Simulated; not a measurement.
Input (PBE0/6-31G*):

Input:
```yaml
crystal:
  periodic: [false, false, false]
  atoms:
    - {symbol: Se, position_ang: [0.00000000, 0.00000000, 0.00000000]}
basis:
  gaussian:
    orbitals: 6-31G*
hamiltonian:
  xc: {name: PBE0}
magnetization: {spin_polarized: true, initial_magnetization: 2}
scf: {lower_state_search: full}
```

End of the output:

```
integrals: 0.00 GiB planned
236 factors; integrals over basis functions are off by at most 1.2e-3 eV
mean field: 0.09 GiB planned
mean field evaluation 1: about -65332.1533 eV, gradient 3.3e0 eV
mean field evaluation 2: about -65332.1532 eV, gradient 3.3e0 eV
mean field evaluation 4: about -65332.2116 eV, gradient 1.8e-1 eV
mean field evaluation 8: about -65332.2118 eV, gradient 2.2e-3 eV
mean field evaluation 16: about -65332.2117 eV, gradient 1.6e-1 eV
mean field evaluation 32: about -65332.2118 eV, gradient 8.6e-3 eV
mean field -65332.21179753 eV, -2400.9144997955 hartree, gradient 8.3e-5 eV, S^2 2.002472; 2 other end points of the search recorded, 0 dependent functions left out
reference -65332.21181408 eV, -2400.9145004037 hartree; 18, 16 occupied and 17, 19 virtual orbitals, 236 factors
Total energy: -65332.21181408 eV, -2400.9145004037 hartree
```
